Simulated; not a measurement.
System: rock-salt ZrC. Method: PBE (plane waves, PAW).

Numerical settings: plane-wave cutoff 500 eV, 10×14×1 k mesh (along the axes of the cell as run), Fermi–Dirac smearing 0.05 eV, scalar-relativistic PAW data made under PBE.

Question: Predict the surface energy of the (110) face and work function of the (110) face.

Answer: 
- surface energy of the (110) face = 3.25 J/m²
- work function of the (110) face = 3.33 eV

The slab of 16 atoms is relaxed and unreconstructed.

Computed values are for the static lattice.

The result took around 30 core-minutes (rough).

The program is a quantum-chemistry and plane-wave code.
